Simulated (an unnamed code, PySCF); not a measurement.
Molecule: phosphanylboronic acid, H4BPO2, charge 0, multiplicity 1. SMILES: OB(O)P
Geometry from a B3LYP-D3(BJ)/def2-TZVP (unnamed code) optimisation:
```xyz
8

O     -0.9983     1.3381     0.3178
B     -0.4900     0.0832     0.1146
O     -1.3400    -0.9763     0.1824
P      1.3505    -0.2649    -0.4092
H     -0.3561     2.0512     0.2737
H     -2.2486    -0.7129     0.3768
H      1.9496     0.6882     0.4541
H      1.5537    -1.3628     0.4590
```

Wanted: enthalpy of formation at 298 K, in kcal/mol. Terms: frozen cores in correlated levels; open shells spin-unrestricted; no spin-orbit coupling; non-relativistic; dispersion terms only where a functional's name holds one. Basis-set limits of correlation are two-point, X^-3; Hartree-Fock from the larger set. Ab initio and DFT rows: single points at B3LYP-D3(BJ) geometries (unnamed code), with unscaled harmonic terms from B3LYP/6-31G* (unnamed code) at its own minima, enthalpies of formation by atomisation with measured atoms.

```tsv
species	coefficient	E at BP86/def2-SVP (PySCF), Eh	E at PBE0/def2-TZVPD (unnamed code), Eh	H(298 K) - E, kcal/mol
OB(O)P	+1	-518.95508	-518.92608	36.40
B atom	-1	-24.62165	-24.61833	-
H atom	-4	-0.49913	-0.50104	-
O atom	-2	-74.99134	-75.01925	-
P atom	-1	-341.17839	-341.13519	-
```

The atoms take no thermal term, since their enthalpies of formation at 0 K are used: the result is the sum of coefficient times E, plus the molecule's thermal term, plus number times (enthalpy of formation minus H(298) - H(0)) over the atoms. Measured values of the atoms (G2/97 table in ASE), kcal/mol:

```json
[
 {"atom": "B", "number": "1", "enthalpy of formation of the gas at 0 K": "136.20", "H(298) - H(0) of the element's standard state": "0.29"},
 {"atom": "H", "number": "4", "enthalpy of formation of the gas at 0 K": "51.63", "H(298) - H(0) of the element's standard state": "1.01"},
 {"atom": "O", "number": "2", "enthalpy of formation of the gas at 0 K": "58.99", "H(298) - H(0) of the element's standard state": "1.04"},
 {"atom": "P", "number": "1", "enthalpy of formation of the gas at 0 K": "75.42", "H(298) - H(0) of the element's standard state": "1.28"}
]
```

Coupled cluster (unnamed code) is a level with limits of its own, used here on species with T1 under 0.025 (0.045 for open shells) and stable references: CCSD(T)/CBS(aug-cc-pV(T+d)Z,aug-cc-pV(Q+d)Z). Value to compare with, CCSD(T)/CBS(aug-cc-pV(T+d)Z,aug-cc-pV(Q+d)Z) (unnamed code): -150.6 kcal/mol. 1 Eh = 627.5095 kcal/mol.

Task: Compute it at each level from the table, and compare with CCSD(T)/CBS(aug-cc-pV(T+d)Z,aug-cc-pV(Q+d)Z) (unnamed code).

Result: 
- BP86/def2-SVP: the sum of coefficient times E is -1.17584 Eh, or -737.85 kcal/mol; the thermal terms add 36.40; the atoms' measured terms add 528.43. Result: -173.0 kcal/mol. Its difference against CCSD(T)/CBS(aug-cc-pV(T+d)Z,aug-cc-pV(Q+d)Z) (unnamed code) is -22.4 kcal/mol.
- PBE0/def2-TZVPD: the sum of coefficient times E is -1.12990 Eh, or -709.02 kcal/mol; the thermal terms add 36.40; the atoms' measured terms add 528.43. Result: -144.2 kcal/mol. Its difference against CCSD(T)/CBS(aug-cc-pV(T+d)Z,aug-cc-pV(Q+d)Z) (unnamed code) is 6.4 kcal/mol.
